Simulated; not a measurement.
Results of r²SCAN-D4 (PAW) for rock-salt ErN.

Settings: plane-wave cutoff 500 eV, 14×14×14 k mesh, Fermi–Dirac smearing 0.05 eV, spin-polarised with parallel moments, scalar-relativistic PAW data made under PBE.

Computed at the level's own relaxed cell.

Q: Estimate the volume per atom and lattice parameter a that the calculation returns.

A: 
* **volume per atom**: 13.98 Å³/atom
* **lattice parameter a**: 4.818 Å

Note: the magnetic order was assumed, not searched for or taken from measurement; the 4f shell is treated without U or exact exchange, so its levels and filling can be wrong.

Spin–orbit coupling is not included.

Static lattice: no zero-point or thermal effects.

The result took very roughly 60 core-seconds.
